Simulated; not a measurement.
Input file:

```yaml
crystal:
  periodic: [false, false, false]
  atoms:
    - {symbol: B, position_ang: [0.000000, 0.000000, 0.000000]}
    - {symbol: O, position_ang: [0.000000, 0.000000, 1.403204]}
basis:
  gaussian: {orbitals: 6-31G}
magnetization: {spin_polarized: true, initial_magnetization: 3}
hamiltonian: {xc: {name: B3LYP}}
correlation: {method: ccsdt_q_b, electrons: outside_noble_gas, diis_vectors: 4}
accuracy: high
scf: {omitted_lower_state_checks: [cluster_reference]}
```

```sh
$ dft run in.yaml --threads 1 --pin off --events-out ev --progress --plain --max-ram 2393MiB
```

Output:

```
these checks for a lower state are left out or cut short: cluster_reference
356 factors; integrals over basis functions are off by at most 2.6e-9 eV
mean field evaluation 1: about -2714.3199 eV, gradient 1.2e1 eV
mean field evaluation 2: about -2714.3185 eV, gradient 1.2e1 eV
mean field evaluation 4: about -2714.9648 eV, gradient 1.8e0 eV
mean field evaluation 8: about -2714.9834 eV, gradient 7.6e-3 eV
mean field evaluation 16: about -2714.9834 eV, gradient 5.7e-8 eV
mean field evaluation 32: about -2714.9833 eV, gradient 3.9e-1 eV
mean field -2715.44974409 eV, -99.7909374972 hartree, gradient 2.1e-8 eV, S^2 3.751289; 4 other end points of the search recorded, 0 dependent functions left out
2 core orbitals not correlated: weight in the atoms' cores, before any rotation towards them, 1.000 or more for the frozen orbitals, at most 0.000 for the correlated occupied ones
reference -2702.88774179 eV, -99.3292924275 hartree; 6, 3 occupied and 10, 13 virtual orbitals, 356 factors
second order -3.09144216 eV of doubles, -0.17326435 eV of singles
cycle   1  -3.19470447 eV  change    6.2e-2 eV  update   7.4e-2
cycle   2  -3.37002213 eV  change   -1.8e-1 eV  update   4.2e-2
cycle   3  -3.48647281 eV  change   -1.2e-1 eV  update   2.0e-2
cycle   4  -3.50187839 eV  change   -1.5e-2 eV  update   1.5e-2
...
cycle  55  -3.85741753 eV  change  -6.2e-10 eV  update  8.1e-10
cycle  56  -3.85741753 eV  change  -7.8e-10 eV  update  7.9e-10
cycle  57  -3.85741753 eV  change   -1.4e-9 eV  update  6.7e-10
cycle  58  -3.85741753 eV  change   -1.4e-9 eV  update  5.6e-10
cycle  59  -3.85741754 eV  change   -3.4e-9 eV  update  4.9e-10
cycle  60  -3.85741754 eV  change   -1.2e-9 eV  update  4.4e-10
cycle  61  -3.85741754 eV  change  -6.4e-10 eV  update  3.3e-10
cycle  62  -3.85741754 eV  change  -4.2e-10 eV  update  2.5e-10
cycle  63  -3.85741754 eV  change  -2.3e-10 eV  update  1.1e-10
cycle  64  -3.85741754 eV  change  -7.0e-11 eV  update  5.2e-11
perturbative correction -0.03350680 eV, -0.0012313521 hartree
WARN: these amplitudes may be one of several solutions (largest doubles amplitude 0.89, level shift 0.00 eV)
Total energy: -2706.77866612 eV, -99.4722812596 hartree
Checks for a lower state left out: cluster_reference
```

Ran on 1 thread of Arm Neoverse V2, shared host: 5.5 s wall, 0.11 GiB peak host memory.
